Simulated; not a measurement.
Input file:

```yaml
crystal:
  periodic: [false, false, false]
  atoms:
    - {symbol: B, position_ang: [0.000000, 0.000000, 1.180322]}
    - {symbol: B, position_ang: [0.000000, 0.000000, -1.588816]}
    - {symbol: H, position_ang: [0.000000, 1.830625, 2.190720]}
    - {symbol: H, position_ang: [0.000000, -1.830625, 2.190720]}
basis:
  gaussian: {orbitals: 6-31G}
magnetization: {spin_polarized: false, initial_magnetization: 2}
correlation: {active_space: {window: {electrons: 4, orbitals: 3}, fixed_orbitals: true}}
accuracy: high
```

```sh
$ dft run in.yaml --threads 1 --pin off --events-out ev --progress --plain --max-ram 2393MiB
```

Task: Roughly how long does this take on 1 thread of Arm Neoverse V1, shared host, and how much host memory?

Result: 0.57 s wall and 0.16 GiB.

```
533 factors; integrals over basis functions are off by at most 3.3e-9 eV
mean field evaluation 1: about -1359.1370 eV, gradient 8.8e0 eV
mean field evaluation 2: about -1359.1380 eV, gradient 8.8e0 eV
mean field evaluation 4: about -1360.8986 eV, gradient 2.9e0 eV
mean field evaluation 8: about -1361.3382 eV, gradient 2.8e-1 eV
mean field evaluation 16: about -1361.3459 eV, gradient 2.3e-8 eV
mean field evaluation 32: about -1361.2739 eV, gradient 5.0e-2 eV
mean field evaluation 64: about -1361.2802 eV, gradient 4.9e-2 eV
mean field evaluation 96: about -1361.5619 eV, gradient 2.8e-8 eV
mean field evaluation 128: about -1358.8214 eV, gradient 6.4e0 eV
mean field evaluation 160: about -1361.5570 eV, gradient 2.1e-1 eV
mean field evaluation 192: about -1360.9424 eV, gradient 3.3e-2 eV
mean field -1361.56191432 eV, -50.0364774516 hartree, gradient 1.5e-8 eV, S^2 2.000000; 19 other end points of the search recorded, 0 dependent functions left out
reference -1361.56191432 eV, -50.0364774516 hartree; 7, 5 occupied and 15, 17 virtual orbitals, 533 factors
state -1361.56191432 eV, -50.0364774516 hartree
Total energy: -1361.56191432 eV, -50.0364774516 hartree
```
